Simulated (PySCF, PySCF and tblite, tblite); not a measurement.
# C₄H₅NO: telling isomers apart by computed NMR, part 2 of 4

PySCF and tblite. Atoms count from 0. Earlier steps stand in the parts before.

## 8. Couplings, isomer A, conformer 2: B3LYP/6-31G*+pcJ-1

The job: settings as JSON, then the geometry in Å.

```
{"job": {"xc": "B3LYP", "basis": {"default": "6-31G*", "H": "pcJ-1"}, "nuclei": ["H", "F", "P", "Si", "B"], "kind": "j"}, "charge": 0, "multiplicity": 1}
C     -1.891503    -0.151040     0.208376
O     -0.606936     0.390197    -0.001049
C      0.408047    -0.482398    -0.070910
C      1.678800    -0.105464    -0.270765
C      2.070341     1.233932    -0.425975
N      2.419145     2.319313    -0.556689
H     -2.576515     0.693807     0.233742
H     -2.175383    -0.825298    -0.605801
H     -1.944551    -0.690968     1.159045
H      0.161096    -1.534697     0.042401
H      2.462884    -0.844715    -0.320106
```

Output:

```text
coarse grid: 9592 points
cycle   1  E = -285.3169034359  dE =  8.817e-01  |g| = 6.276e-01  |ddm| = 3.337e+00
cycle   2  E = -285.0863290086  dE =  2.306e-01  |g| = 1.200e+00  |ddm| = 1.789e+00
cycle   3  E = -285.3953634532  dE = -3.090e-01  |g| = 2.184e-01  |ddm| = 1.271e+00
cycle   4  E = -285.4053334000  dE = -9.970e-03  |g| = 7.969e-02  |ddm| = 2.229e-01
cycle   5  E = -285.4065878638  dE = -1.254e-03  |g| = 2.062e-02  |ddm| = 7.186e-02
cycle   6  E = -285.4066791419  dE = -9.128e-05  |g| = 5.174e-03  |ddm| = 1.901e-02
cycle   7  E = -285.4066840914  dE = -4.950e-06  |g| = 2.345e-03  |ddm| = 6.107e-03
final grid: 93896 points
cycle   8  E = -285.3587673649  dE = -1.963e-05  |g| = 6.965e-03  |ddm| = 2.057e-02
cycle   9  E = -285.3587459973  dE =  2.137e-05  |g| = 1.190e-02  |ddm| = 1.669e-02
cycle  10  E = -285.3587786478  dE = -3.265e-05  |g| = 1.575e-03  |ddm| = 1.109e-02
cycle  11  E = -285.3587792749  dE = -6.271e-07  |g| = 1.357e-04  |ddm| = 1.540e-03
cycle  12  E = -285.3587792787  dE = -3.776e-09  |g| = 7.429e-05  |ddm| = 2.360e-04
cycle  13  E = -285.3587792798  dE = -1.158e-09  |g| = 3.487e-05  |ddm| = 9.496e-05
cycle  14  E = -285.3587792801  dE = -2.365e-10  |g| = 1.182e-05  |ddm| = 3.375e-05
converged SCF energy = -285.3587792801

Indirect spin-spin couplings (Hz)
  i      j    bonds     total        FC       PSO       DSO        SD
  6 H    7 H    2    -13.026   -12.378     2.085    -2.733         -
  6 H    8 H    2    -13.029   -12.381     2.086    -2.733         -
  6 H    9 H    4     -1.060    -0.396     1.432    -2.097         -
  6 H   10 H    5     -0.422     0.064     1.016    -1.502         -
  7 H    8 H    2     -9.515    -8.933     2.046    -2.628         -
  7 H    9 H    4      0.258    -0.051    -0.536     0.845         -
  7 H   10 H    5     -0.832    -0.505     0.668    -0.995         -
  8 H    9 H    4      0.257    -0.049    -0.533     0.840         -
  8 H   10 H    5     -0.833    -0.506     0.670    -0.998         -
  9 H   10 H    3      7.845     8.055     0.159    -0.369         -
```

Wall time 12 s (1 thread of Arm Neoverse N1, shared host).

This run: HOMO -6.68 eV, LUMO -0.85 eV; dipole 5.95 D.

## 9. The ensemble, isomer A: properties at KT2/pcSseg-1 in dichloromethane

The job: settings as JSON, then the geometry in Å.

```
{"job": {"study": "conf", "smiles": "CO/C=C\\C#N", "search": {"seed": 8772, "n_embed": 60, "ff_keep": 14, "window": 2.5, "nmax": 6, "temps": [250, 298.15, 350], "t_ref": 298.15, "order": 0.001}, "level": {"nmr": {"xc": "KT2", "basis": "pcSseg-1", "solvent": "dichloromethane"}, "sp": {"xc": "B3LYP", "basis": "def2-SVP", "solvent": "dichloromethane"}, "j": {"xc": "B3LYP", "basis": {"default": "6-31G*", "H": "pcJ-1"}, "nuclei": ["H", "F", "P", "Si", "B"]}}, "kind": "conf"}, "charge": 0, "multiplicity": 1}
C     -1.891503    -0.151040     0.208376
O     -0.606936     0.390197    -0.001049
C      0.408047    -0.482398    -0.070910
C      1.678800    -0.105464    -0.270765
C      2.070341     1.233932    -0.425975
N      2.419145     2.319313    -0.556689
H     -2.576515     0.693807     0.233742
H     -2.175383    -0.825298    -0.605801
H     -1.944551    -0.690968     1.159045
H      0.161096    -1.534697     0.042401
H      2.462884    -0.844715    -0.320106
```

Output:

```text
conformer  sym    E(xTB)   E(DFT)   G(298.15 K)  weight  dipole/D
    1     Cs      0.000    0.840    1.668   0.0565    4.025
    2     Cs      2.818    0.000    0.000   0.9435    7.459

mean shielding (ppm) by class
class atoms           250 K   298.15 K      350 K
  0 C  0            123.663    123.699    123.738
  1 O  1            180.872    180.507    180.105
  2 C  2             18.859     18.943     19.035
  3 C  3            117.782    117.833    117.888
  4 C  4             71.629     71.565     71.495
  5 N  5            -14.982    -14.914     -14.84
  6 H  6,7,8         27.341     27.334     27.327
  7 H  9             24.649     24.651     24.653
  8 H  10            27.144      27.14     27.136
```

Energies: B3LYP/def2-SVP in dichloromethane with D3(BJ).

The conformers at 298 K:

```
no.  group  mirror pair  ΔE xTB  ΔE DFT    ΔG  weight (%)  μ (D)  C0–O1–C2–C3 (°)      A, B, C (GHz)
  1     Cs           no    0.00    0.84  1.67         5.6   4.03                0   6.75, 2.94, 2.07
  2     Cs           no    2.82    0.00  0.00        94.4   7.46              180  10.79, 1.96, 1.67
```

Energies in kcal/mol. ΔG holds xTB vibrations and rotation, symmetry numbers and mirror pairs.

Weights (%) by temperature:

```
no.  250 K  298 K  350 K
  2   96.2   94.4   92.3
  1    3.8    5.6    7.7
```

Other ways of weighting, at the same temperature:

```
                      scheme    2   1  mean μ (D)
             DFT free energy   94   6        7.26
DFT energy, symmetry counted   80  20        6.79
            DFT energy alone   80  20        6.79
xTB energy, symmetry counted    1  99        4.05
             xTB free energy    3  97        4.14
       lowest conformer only  100   0        7.46
               equal weights   50  50        5.74
```

Shifts against references run at the same level (¹³C TMS 186.3, ¹H TMS 31.60 ppm of shielding), by class of atoms, at 298 K:

```
     atoms                                                  environment      no. 2      no. 1    average
        C2                                 alkene carbon bearing oxygen      167.6      163.2      167.4
        C4                                               nitrile carbon      114.6      118.0      114.8
        C3                β carbon of an enol-ether or enamine type C=C       68.7       66.0       68.5
        C0                                    methyl carbon bonded to O       62.7       60.8       62.6
        H9                  hydrogen on an alkene carbon bearing oxygen       6.95       6.87       6.95
       H10  hydrogen on a β carbon of an enol-ether or enamine type C=C       4.45       4.65       4.46
H6, H7, H8                      hydrogen on a methyl carbon bonded to O       4.25       4.61       4.27
        O1                                                 ether oxygen  181.6 (σ)  162.1 (σ)  180.5 (σ)
        N5                                             nitrile nitrogen  -15.1 (σ)  -11.5 (σ)  -14.9 (σ)
```

Couplings (Hz, B3LYP/6-31G*+pcJ-1; one pair named for each class), from conformers that hold 100 % of the weight:

```
  pair  bonds  no. 2  no. 1  average
 H6–H7      2  -11.9  -12.5    -11.9
H9–H10      3    7.8    9.4      7.9
```

Effective distances for nuclear Overhauser effects, ⟨r⁻⁶⟩^(−1/6) over all pairs of two classes (Å): H9···H10 2.43; H6···H9 2.70.

## 10. GFN2-xTB relaxation, isomer B, conformer 1

The job: settings as JSON, then the geometry in Å.

```
{"job": {"xc": "GFN2-xTB", "basis": "xTB", "kind": "relax"}, "charge": 0, "multiplicity": 1}
C     -1.769400     0.393100    -0.051900
O     -0.700000     1.138900     0.494900
C      0.566600     0.590700     0.403000
C      0.936300    -0.553800    -0.172700
C      2.298200    -0.965500    -0.171700
N      3.403900    -1.300800    -0.198600
H     -2.696100     0.968000     0.114900
H     -1.877200    -0.570000     0.448800
H     -1.646100     0.267100    -1.130100
H      1.261000     1.272400     0.872600
H      0.228100    -1.237300    -0.631400
```

Output:

```text
step      E/eV     max force
  0    -490.57124    1.669
  1    -490.59499    2.475
  2    -490.60189    1.689
  3    -490.62260    0.581
  4    -490.62808    0.317
  5    -490.63170    0.231
  6    -490.63573    0.139
  7    -490.63692    0.115
  8    -490.63784    0.053
  9    -490.63800    0.032
 10    -490.63800    0.032
 11    -490.63805    0.026
 12    -490.63819    0.036
 13    -490.63819    0.141
 14    -490.63829    0.021
 15    -490.63833    0.031
 16    -490.63848    0.070
 17    -490.63856    0.054
 18    -490.63861    0.019
 19    -490.63863    0.024
 20    -490.63865    0.022
 21    -490.63866    0.015
 22    -490.63867    0.012
 23    -490.63868    0.009
 24    -490.63868    0.008
 25    -490.63868    0.005
 26    -490.63868    0.004
 27    -490.63869    0.005
 28    -490.63869    0.004
 29    -490.63869    0.004
```

Gain 0.067 eV; displacement 0.03 Å root mean square.

GFN2-xTB relaxation, isomer B, conformer 2:

The job: settings as JSON, then the geometry in Å.

```
{"job": {"xc": "GFN2-xTB", "basis": "xTB", "kind": "relax"}, "charge": 0, "multiplicity": 1}
C     -2.020200     0.078400    -0.047200
O     -0.865700    -0.675700     0.242900
C      0.306000     0.002400     0.001200
C      1.494000    -0.536600     0.207600
C      2.700200     0.153000    -0.035700
N      3.680400     0.729200    -0.259300
H     -2.902800    -0.531000     0.179500
H     -2.054000     0.346900    -1.105300
H     -2.066400     0.981700     0.572300
H      0.166500     1.009900    -0.382900
H      1.567500    -1.555400     0.601000
```

Output:

```text
step      E/eV     max force
  0    -490.51400    1.681
  1    -490.49650    3.877
  2    -490.53927    1.251
  3    -490.54729    1.084
  4    -490.55761    0.202
  5    -490.56014    0.183
  6    -490.56712    0.179
  7    -490.56839    0.103
  8    -490.56935    0.086
  9    -490.56992    0.111
 10    -490.57073    0.104
 11    -490.57156    0.094
 12    -490.57235    0.073
 13    -490.57277    0.060
 14    -490.57295    0.040
 15    -490.57295    0.040
 16    -490.57301    0.027
 17    -490.57312    0.028
 18    -490.57313    0.066
 19    -490.57318    0.026
 20    -490.57323    0.024
 21    -490.57327    0.030
 22    -490.57333    0.028
 23    -490.57339    0.022
 24    -490.57343    0.020
 25    -490.57347    0.017
 26    -490.57353    0.022
 27    -490.57359    0.024
 28    -490.57364    0.017
 29    -490.57367    0.014
 30    -490.57369    0.015
 31    -490.57372    0.014
 32    -490.57374    0.015
 33    -490.57376    0.012
 34    -490.57378    0.011
 35    -490.57379    0.011
 36    -490.57380    0.005
 37    -490.57380    0.004
```

The energy fell by 0.060 eV, and the atoms moved 0.04 Å (root mean square).

## 11. Shieldings, isomer B, conformer 1: KT2/pcSseg-1 in dichloromethane

The job: settings as JSON, then the geometry in Å.

```
{"job": {"xc": "KT2", "basis": "pcSseg-1", "solvent": "dichloromethane", "kind": "nmr", "pop": false}, "charge": 0, "multiplicity": 1}
C     -1.758669     0.388008    -0.054172
O     -0.684858     1.121178     0.496651
C      0.544176     0.605658     0.402152
C      0.919373    -0.550211    -0.162058
C      2.266076    -0.943327    -0.172221
N      3.360931    -1.286683    -0.192841
H     -2.652616     0.980727     0.128654
H     -1.860516    -0.586825     0.431724
H     -1.628062     0.245894    -1.130971
H      1.270854     1.263225     0.862870
H      0.228737    -1.234972    -0.631994
```

Output:

```text
coarse grid: 9592 points
cycle   1  E = -289.9477258907  dE =  7.875e-01  |g| = 6.477e-01  |ddm| = 3.065e+00
cycle   2  E = -289.6532564273  dE =  2.945e-01  |g| = 1.339e+00  |ddm| = 1.893e+00
cycle   3  E = -290.0139446953  dE = -3.607e-01  |g| = 2.774e-01  |ddm| = 1.415e+00
cycle   4  E = -290.0317856061  dE = -1.784e-02  |g| = 8.815e-02  |ddm| = 2.562e-01
cycle   5  E = -290.0334105687  dE = -1.625e-03  |g| = 3.003e-02  |ddm| = 7.546e-02
cycle   6  E = -290.0335721644  dE = -1.616e-04  |g| = 1.199e-02  |ddm| = 2.944e-02
cycle   7  E = -290.0336012591  dE = -2.909e-05  |g| = 4.763e-03  |ddm| = 1.318e-02
cycle   8  E = -290.0336068313  dE = -5.572e-06  |g| = 8.860e-04  |ddm| = 4.410e-03
final grid: 93896 points
cycle   9  E = -290.0634042294  dE = -2.141e-04  |g| = 1.176e-02  |ddm| = 5.377e-02
cycle  10  E = -290.0633930308  dE =  1.120e-05  |g| = 1.381e-02  |ddm| = 2.508e-02
cycle  11  E = -290.0634303849  dE = -3.735e-05  |g| = 5.195e-03  |ddm| = 1.539e-02
cycle  12  E = -290.0634364053  dE = -6.020e-06  |g| = 6.172e-04  |ddm| = 3.968e-03
cycle  13  E = -290.0634364463  dE = -4.100e-08  |g| = 4.687e-04  |ddm| = 8.644e-04
cycle  14  E = -290.0634364922  dE = -4.596e-08  |g| = 1.225e-04  |ddm| = 4.363e-04
cycle  15  E = -290.0634364955  dE = -3.288e-09  |g| = 2.392e-05  |ddm| = 9.704e-05
cycle  16  E = -290.0634364956  dE = -1.181e-10  |g| = 1.121e-05  |ddm| = 2.669e-05
converged SCF energy = -290.0634364956

GIAO shielding tensors (ppm)
atom      isotropic    diamagn.    paramagn.     s11        s22        s33       span
  0 C      128.447     248.612    -120.164     95.446    109.776    180.121     84.675
  1 O      169.543     394.747    -225.204     17.988    174.133    316.507    298.519
  2 C       19.235     250.143    -230.908    -81.456     36.920    102.240    183.695
  3 C      118.038     259.494    -141.456     49.825    135.678    168.609    118.784
  4 C       69.734     257.429    -187.695    -36.462    -34.244    279.908    316.370
  5 N       -8.087     343.986    -352.073   -162.076   -103.177    240.993    403.069
  6 H       27.142      27.780      -0.638     23.574     25.672     32.181      8.607
  7 H       27.809      30.090      -2.281     24.877     25.714     32.837      7.960
  8 H       27.808      30.090      -2.282     24.869     25.727     32.827      7.957
  9 H       24.089      29.607      -5.518     21.354     23.790     27.123      5.770
 10 H       27.029      31.703      -4.675     23.042     27.802     30.243      7.201
```

Wall time 12 s (1 thread of Arm Neoverse N1, shared host).

This run: HOMO -6.23 eV, LUMO -1.71 eV; dipole 6.58 D.

## 12. Single-point energy, isomer B, conformer 1: B3LYP/def2-SVP in dichloromethane

The job, as its differences from that of step 11:

```diff
@@ -1,2 +1,2 @@
-{"job": {"xc": "KT2", "basis": "pcSseg-1", "solvent": "dichloromethane", "kind": "nmr", "pop": false}, "charge": 0, "multiplicity": 1}
+{"job": {"xc": "B3LYP", "basis": "def2-SVP", "solvent": "dichloromethane", "kind": "sp"}, "charge": 0, "multiplicity": 1}
 C     -1.758669     0.388008    -0.054172
```

Output:

```text
coarse grid: 9592 points
cycle   1  E = -285.0323863502  dE =  8.153e-01  |g| = 5.812e-01  |ddm| = 3.653e+00
cycle   2  E = -284.8724930587  dE =  1.599e-01  |g| = 1.048e+00  |ddm| = 1.345e+00
cycle   3  E = -285.0966330541  dE = -2.241e-01  |g| = 1.592e-01  |ddm| = 8.993e-01
cycle   4  E = -285.1020580000  dE = -5.425e-03  |g| = 6.029e-02  |ddm| = 1.602e-01
cycle   5  E = -285.1028104431  dE = -7.524e-04  |g| = 1.456e-02  |ddm| = 4.873e-02
cycle   6  E = -285.1028523866  dE = -4.194e-05  |g| = 5.404e-03  |ddm| = 1.589e-02
cycle   7  E = -285.1028583012  dE = -5.915e-06  |g| = 1.666e-03  |ddm| = 5.912e-03
final grid: 93896 points
cycle   8  E = -285.1590731090  dE = -2.812e-05  |g| = 6.281e-03  |ddm| = 4.242e-02
cycle   9  E = -285.1590595643  dE =  1.354e-05  |g| = 1.028e-02  |ddm| = 1.362e-02
cycle  10  E = -285.1590816478  dE = -2.208e-05  |g| = 1.183e-03  |ddm| = 9.026e-03
cycle  11  E = -285.1590819701  dE = -3.224e-07  |g| = 1.652e-04  |ddm| = 1.237e-03
cycle  12  E = -285.1590819726  dE = -2.500e-09  |g| = 1.299e-04  |ddm| = 2.350e-04
cycle  13  E = -285.1590819761  dE = -3.480e-09  |g| = 4.398e-05  |ddm| = 1.150e-04
cycle  14  E = -285.1590819765  dE = -4.287e-10  |g| = 4.819e-06  |ddm| = 3.801e-05
converged SCF energy = -285.1590819765
```

It took 5.6 s on 1 thread of Arm Neoverse N1, shared host.

In short: HOMO -6.95 eV, LUMO -0.82 eV; dipole 6.24 D.

## 13. Shieldings, isomer B, conformer 2: KT2/pcSseg-1 in dichloromethane

The job: settings as JSON, then the geometry in Å.

```
{"job": {"xc": "KT2", "basis": "pcSseg-1", "solvent": "dichloromethane", "kind": "nmr", "pop": false}, "charge": 0, "multiplicity": 1}
C     -2.038378     0.080493    -0.046339
O     -0.848407    -0.625555     0.229507
C      0.300849     0.023572    -0.009132
C      1.493562    -0.542949     0.213318
C      2.689279     0.141823    -0.038109
N      3.676990     0.691286    -0.239456
H     -2.856380    -0.592548     0.202142
H     -2.100261     0.354139    -1.103961
H     -2.112625     0.985150     0.564693
H      0.228622     1.036909    -0.394674
H      1.572172    -1.549649     0.596047
```

Output:

```text
coarse grid: 9592 points
cycle   1  E = -289.9413237475  dE =  7.849e-01  |g| = 6.598e-01  |ddm| = 3.058e+00
cycle   2  E = -289.6436655135  dE =  2.977e-01  |g| = 1.352e+00  |ddm| = 1.751e+00
cycle   3  E = -290.0108296630  dE = -3.672e-01  |g| = 2.757e-01  |ddm| = 1.291e+00
cycle   4  E = -290.0282664698  dE = -1.744e-02  |g| = 9.223e-02  |ddm| = 2.564e-01
cycle   5  E = -290.0300908213  dE = -1.824e-03  |g| = 3.017e-02  |ddm| = 7.870e-02
cycle   6  E = -290.0302549357  dE = -1.641e-04  |g| = 1.185e-02  |ddm| = 2.784e-02
cycle   7  E = -290.0302832386  dE = -2.830e-05  |g| = 4.867e-03  |ddm| = 1.302e-02
cycle   8  E = -290.0302890824  dE = -5.844e-06  |g| = 9.711e-04  |ddm| = 4.681e-03
final grid: 93896 points
cycle   9  E = -290.0601535338  dE = -2.079e-04  |g| = 1.231e-02  |ddm| = 4.970e-02
cycle  10  E = -290.0601409566  dE =  1.258e-05  |g| = 1.453e-02  |ddm| = 2.579e-02
cycle  11  E = -290.0601816929  dE = -4.074e-05  |g| = 5.702e-03  |ddm| = 1.567e-02
cycle  12  E = -290.0601889664  dE = -7.273e-06  |g| = 6.613e-04  |ddm| = 4.048e-03
cycle  13  E = -290.0601890210  dE = -5.463e-08  |g| = 4.633e-04  |ddm| = 8.264e-04
cycle  14  E = -290.0601890636  dE = -4.259e-08  |g| = 1.209e-04  |ddm| = 4.048e-04
cycle  15  E = -290.0601890668  dE = -3.174e-09  |g| = 3.243e-05  |ddm| = 1.078e-04
cycle  16  E = -290.0601890670  dE = -2.514e-10  |g| = 1.248e-05  |ddm| = 3.772e-05
converged SCF energy = -290.0601890670

GIAO shielding tensors (ppm)
atom      isotropic    diamagn.    paramagn.     s11        s22        s33       span
  0 C      123.304     245.634    -122.330     89.163     95.358    185.390     96.228
  1 O      184.504     396.671    -212.167     44.879    221.349    287.283    242.405
  2 C       16.430     254.135    -237.705    -72.108     30.541     90.858    162.966
  3 C      114.279     255.275    -140.996     41.537    143.010    158.289    116.752
  4 C       69.757     258.420    -188.662    -36.651    -33.392    279.315    315.966
  5 N       -9.432     343.688    -353.121   -161.198   -104.610    237.511    398.709
  6 H       27.360      27.694      -0.335     24.015     25.446     32.618      8.604
  7 H       27.438      28.846      -1.407     24.280     25.375     32.660      8.380
  8 H       27.437      28.849      -1.412     24.277     25.373     32.661      8.384
  9 H       24.270      32.595      -8.326     22.304     22.834     27.671      5.367
 10 H       26.770      29.082      -2.312     23.261     27.287     29.762      6.502
```

It took 11 s on 1 thread of Arm Neoverse N1, shared host.

Key values: HOMO -6.07 eV, LUMO -1.84 eV; dipole 7.04 D.

[end of part 2 of 4]
